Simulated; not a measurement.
Program: an electronic-structure code.

input.yaml

```yaml
crystal:
  periodic: [false, false, false]
  atoms:
    - { symbol: Si, position_ang: [0.126474, 0.01256, 0.098736] }
    - { symbol: H, position_ang: [-0.102261, 0.466444, 1.506079] }
    - { symbol: H, position_ang: [1.58423, 0.152781, -0.18182] }
    - { symbol: H, position_ang: [-0.611224, 0.819906, -0.897485] }
    - { symbol: O, position_ang: [-0.324885, -1.622895, -0.07994] }
    - { symbol: Si, position_ang: [-1.758148, -2.455717, 0.297407] }
    - { symbol: H, position_ang: [-1.950041, -2.352803, 1.80148] }
    - { symbol: H, position_ang: [-2.925112, -1.769122, -0.435637] }
    - { symbol: H, position_ang: [-1.608691, -3.956161, -0.144038] }
basis:
  gaussian: { orbitals: cc-pVDZ }
hamiltonian:
  xc: pbe
md:
  timestep: 1.0
  n_steps: 25
  ensemble: nvt
  temperature: 500.0
  initial_velocities: maxwell_boltzmann
  seed: 610061
  masses: [{ species: H, mass: 2.014 }]
```

Run as:

```bash
$ dft run input.yaml --threads 1 --pin off --max-ram 2048MiB --backend cpu --events-out ev --progress --plain --runs-dir out
```

Q: Does this input run?

A: The input was rejected before any iteration.

```
Error: YAML parse error: error: line 20 column 13: unknown variant `nvt`, expected one of nve, nve_milne, nvt_langevin, nvt_nose_hoover, npt_langevin
  --> <input>:20:13
   |
18 |   timestep: 1.0
19 |   n_steps: 25
20 |   ensemble: nvt
   |             ^ unknown variant `nvt`, expected one of nve, nve_milne, nvt_langevin, nvt_nose_hoover, npt_langevin
21 |   temperature: 500.0
22 |   initial_velocities: maxwell_boltzmann
```

Timing: the PBE/cc-pVDZ dynamics run behind this (9 atoms in its input) lasted 0.02 s of wall time on one thread of Intel Xeon 6975P-C (Granite Rapids). The host was shared, so the time is rough. The program was a development build.
